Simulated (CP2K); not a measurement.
# GFN1-xTB run of MgHSF (SMILES [F][Mg][SH])

Aim: the vertical electron affinity of MgHSF at GFN1-xTB, from 2 runs. 

Program for the calculation: CP2K 2026.2.

## (1) The molecule

MgHSF has 4 atoms, charge 0, and is taken as a singlet. SMILES: `[F][Mg][SH]`. Geometry: a GFN2-xTB relaxation, a rough one for these elements and not checked as a minimum.

Bond lengths: F1–Mg2 1.719 Å, Mg2–S3 2.288 Å, S3–H4 1.329 Å. Angles: F1–Mg2–S3 116.7°, Mg2–S3–H4 87.2°.

## (2) Energy and forces at GFN1-xTB

qs.inp reads:

```
&GLOBAL
  PROJECT_NAME qs
  RUN_TYPE ENERGY_FORCE
  PRINT_LEVEL MEDIUM
&END GLOBAL
&FORCE_EVAL
  METHOD QUICKSTEP
  &DFT
    CHARGE 0
    MULTIPLICITY 1
    &QS
      METHOD XTB
      EPS_DEFAULT 1.0E-10
      &XTB
        GFN_TYPE TBLITE
        &TBLITE
          METHOD GFN1
        &END TBLITE
        CHECK_ATOMIC_CHARGES F
      &END XTB
    &END QS
    &POISSON
      PERIODIC NONE
      POISSON_SOLVER ANALYTIC
    &END POISSON
    &SCF
      SCF_GUESS ATOMIC
      EPS_SCF 1.0E-06
      MAX_SCF 150
      ADDED_MOS 2
      &DIAGONALIZATION
        ALGORITHM STANDARD
      &END DIAGONALIZATION
      &MIXING
        METHOD DIRECT_P_MIXING
        ALPHA 0.4
      &END MIXING
      &SMEAR ON
        METHOD FERMI_DIRAC
        ELECTRONIC_TEMPERATURE [K] 300
      &END SMEAR
    &END SCF
    &PRINT
      &MOMENTS
        PERIODIC F
        REFERENCE COM
        MAX_MOMENT 1
      &END MOMENTS
      &MO ON
        ENERGIES T
        OCCUPATION_NUMBERS T
        NDIGITS 6
        &EACH
          QS_SCF 0
        &END EACH
        ADD_LAST NUMERIC
      &END MO
      &HIRSHFELD OFF
      &END HIRSHFELD
    &END PRINT
  &END DFT
  &SUBSYS
    &CELL
      ABC [angstrom] 10.2 9.1 11.3
      PERIODIC NONE
    &END CELL
    &COORD
      SCALED T
      F    0.44215539   0.49692747   0.64639381
      Mg   0.39412108   0.56093077   0.50995487
      S    0.52836324   0.50742857   0.35360619
      H    0.60587892   0.43906923   0.43047965
    &END COORD
  &END SUBSYS
  &PRINT
    &FORCES ON
    &END FORCES
  &END PRINT
&END FORCE_EVAL
```

Started as:

```sh
OMP_NUM_THREADS=1 cp2k.psmp -i qs.inp > qs.out 2>&1
```

Output:

```text
CP2K| version string:                                       CP2K version 2026.2
[...]
 GLOBAL| Method name                                                        CP2K
[...]
 GLOBAL| Run type                                                   ENERGY_FORCE
[...]
                             - Atoms:                                          4
[...]
                             - Spherical basis functions:                     19
[...]
 Number of electrons:                                                         16
[...]
  *** SCF run converged in    18 steps ***
[...]
  Fermi energy:                                                -0.37666645359196
[...]
 TB_DIPOLE| Moment [Debye]         -0.92135039       1.03828050      -2.53628340
 TB_DIPOLE| Derivative [a.u.]       0.00000000       0.00000000       0.00000000
[...]
 ENERGY| Total FORCE_EVAL ( QS ) energy [hartree]            -10.119654900279826
 FORCES| Atomic forces [hartree/bohr]
 FORCES|   Atom     x               y               z               |f|
 FORCES|      1 -8.56826445E-04  1.75072621E-04  1.91946520E-03   2.10930051E-03
 FORCES|      2  1.31178713E-02 -5.09407770E-03 -1.47468153E-02   2.03837371E-02
 FORCES|      3 -1.13198021E-02  4.62447586E-03  1.15387035E-02   1.68126552E-02
 FORCES|      4 -9.41242790E-04  2.94529213E-04  1.28864659E-03   1.62274320E-03
 FORCES| Sum    -6.28837260E-18  2.72676846E-17  2.42861287E-17
 FORCES| Total atomic force                                       3.70524804E-17
[...]
```

Wall time 1 s (1 thread of Intel Xeon Platinum 8488C (Sapphire Rapids), shared host); peak memory 0.19 GiB.

## (3) The doublet anion, same level

job.inp reads:

```
&GLOBAL
  PROJECT_NAME job
  RUN_TYPE ENERGY_FORCE
  PRINT_LEVEL MEDIUM
&END GLOBAL

&FORCE_EVAL
  METHOD QUICKSTEP
  &DFT
    CHARGE -1
    MULTIPLICITY 2
    LSD T
    &QS
      METHOD XTB
      EPS_DEFAULT 1.0E-10
      &XTB
        GFN_TYPE TBLITE
        &TBLITE
          METHOD GFN1
        &END TBLITE
        CHECK_ATOMIC_CHARGES F
      &END XTB
    &END QS
    &POISSON
      PERIODIC NONE
      POISSON_SOLVER ANALYTIC
    &END POISSON
    # SCF settings
    &SCF
      SCF_GUESS ATOMIC
      EPS_SCF 1.0E-06
      MAX_SCF 150
      ADDED_MOS 8
      &DIAGONALIZATION
        ALGORITHM STANDARD
      &END DIAGONALIZATION
      &MIXING
        METHOD DIRECT_P_MIXING
        ALPHA 0.4
      &END MIXING
      &SMEAR ON
        METHOD FERMI_DIRAC
        ELECTRONIC_TEMPERATURE [K] 300
      &END SMEAR
    &END SCF
    &PRINT
      &MOMENTS
        PERIODIC F
        REFERENCE COM
        MAX_MOMENT 1
      &END MOMENTS
      &MO ON
        ENERGIES T
        OCCUPATION_NUMBERS T
        NDIGITS 6
        &EACH
          QS_SCF 0
        &END EACH
        ADD_LAST NUMERIC
      &END MO
      &HIRSHFELD OFF
      &END HIRSHFELD
    &END PRINT
  &END DFT
  # structure
  &SUBSYS
    &CELL
      ABC 10.2 9.1 11.3
      PERIODIC NONE
    &END CELL
    &COORD
      SCALED T
      F    0.44215539   0.49692747   0.64639381
      Mg   0.39412108   0.56093077   0.50995487
      S    0.52836324   0.50742857   0.35360619
      H    0.60587892   0.43906923   0.43047965
    &END COORD
  &END SUBSYS
  &PRINT
    &FORCES ON
    &END FORCES
  &END PRINT
&END FORCE_EVAL
```

Started as:

```sh
OMP_NUM_THREADS=1 cp2k.psmp -i job.inp > job.out 2>&1
```

Output:

```text
CP2K| version string:                                       CP2K version 2026.2
[...]
 GLOBAL| Method name                                                        CP2K
[...]
 GLOBAL| Run type                                                   ENERGY_FORCE
[...]
                             - Atoms:                                          4
[...]
                             - Spherical basis functions:                     19
[...]
 Number of electrons:                                                          9
[...]
  *** SCF run converged in    12 steps ***
[...]
  Fermi energy:                                                -0.05304319107958
[...]
 TB_DIPOLE| Moment [Debye]         -1.04310498       1.07044981      -2.34364970
 TB_DIPOLE| Derivative [a.u.]       0.00000000       0.00000000       0.00000000
[...]
 ENERGY| Total FORCE_EVAL ( QS ) energy [hartree]            -10.320505293007677
 FORCES| Atomic forces [hartree/bohr]
 FORCES|   Atom     x               y               z               |f|
 FORCES|      1  1.43114550E-02 -1.59463011E-02  3.94647301E-02   4.49062043E-02
 FORCES|      2 -3.44760230E-02  2.33847055E-02 -1.48889386E-02   4.42393614E-02
 FORCES|      3  2.11331327E-02 -8.00456961E-03 -2.44658420E-02   3.33055529E-02
 FORCES|      4 -9.68564730E-04  5.66165196E-04 -1.09949538E-04   1.12727528E-03
 FORCES| Sum    -2.81892565E-18 -1.00830802E-17  4.67968763E-17
 FORCES| Total atomic force                                       4.79537535E-17
[...]
```

Run time: 1.2 s. Hardware: 1 thread of Intel Xeon Platinum 8488C (Sapphire Rapids), shared host; peak memory 0.19 GiB.

## (4) Summary of results

At GFN1-xTB:

| quantity | value |
| --- | --- |
| singlet MgHSF: total energy | -10.11965 Eh |
| singlet MgHSF: dipole moment (from atomic charges alone) | 2.89 D |
| singlet MgHSF: HOMO energy | -11.76 eV |
| singlet MgHSF: LUMO energy | -9.35 eV |
| singlet MgHSF: HOMO–LUMO gap | 2.41 eV |
| singlet MgHSF: largest force on an atom | 1.048 eV/Å |
| doublet anion: total energy | -10.32051 Eh |
| doublet anion: HOMO energy (highest over α and β) | -1.68 eV |
| doublet anion: LUMO energy (lowest over α and β) | -1.21 eV |
| doublet anion: largest force on an atom | 2.309 eV/Å |
| vertical electron affinity (to the doublet anion) | 5.465 eV |

In words: At fixed nuclei the extra electron is bound by 5.47 eV (126 kcal/mol). The largest force (singlet MgHSF) is 1.05 eV/Å: the shape isn't a stationary point for this species at this level. A minimal valence basis can't be trusted even for the sign of an electron affinity. No empirical shift is applied, and without it xTB methods put this difference several eV too high. Mulliken charges (doublet anion) run from -0.69 on F1 to +0.18 on Mg2.
